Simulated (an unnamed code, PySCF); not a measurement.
Reaction: C3H4 (propa-1,2-diene, SMILES C=C=C) → C3H4 (SMILES C1=CC1)
Each species at its own B3LYP-D3(BJ)/def2-TZVP minimum (unnamed code).

Wanted: isomerisation energy (enthalpy at 298 K, ideal-gas terms from PySCF's Hessians at B3LYP-D3(BJ)/def2-TZVP), in kcal/mol. UHF or UKS for unpaired electrons; spin-orbit terms are left out. CBS(X,Y): correlation extrapolated as X^-3, Hartree-Fock from the larger set (Q,5: extrapolated as (X+1)exp(-9√X)). A bracket is a step between two methods taken in the basis named. The functionals are non-relativistic, so their misses hold any scalar relativity. 'core' is core correlation in cc-pwCVTZ, 'X2C' scalar relativity in cc-pVTZ-DK, both at CCSD(T).

From measured enthalpies of formation at 298 K: 22.4 kcal/mol (Active Thermochemical Tables 1.112 (ions: stationary electron), as tabulated in the package chemicals). The calculations leave out spin-orbit terms.

### Question
How far off this value is PBE/def2-TZVPD (unnamed code), in which direction, and which of these levels come nearer: r2SCAN/def2-TZVPD, wB97M-V/def2-TZVPD, CCSD(T)/CBS(cc-pVQZ,cc-pV5Z) + core + X2C, CCSD(T)/CBS(cc-pVQZ,cc-pV5Z) + [CCSDT(Q) - CCSD(T)]/cc-pVDZ + core + X2C?

### Answer
PBE gives 22.6 kcal/mol, 0.2 kcal/mol above it. Errors of the others: r2SCAN/def2-TZVPD (unnamed code) 1.2; wB97M-V/def2-TZVPD (unnamed code) -0.2; CCSD(T)/CBS(cc-pVQZ,cc-pV5Z) + core + X2C (unnamed code) -0.3; CCSD(T)/CBS(cc-pVQZ,cc-pV5Z) + [CCSDT(Q) - CCSD(T)]/cc-pVDZ + core + X2C (unnamed code) -0.1 kcal/mol. Nearer than PBE, though only by about 0.1 kcal/mol, too little to rank the two levels in general: CCSD(T)/CBS(cc-pVQZ,cc-pV5Z) + [CCSDT(Q) - CCSD(T)]/cc-pVDZ + core + X2C.
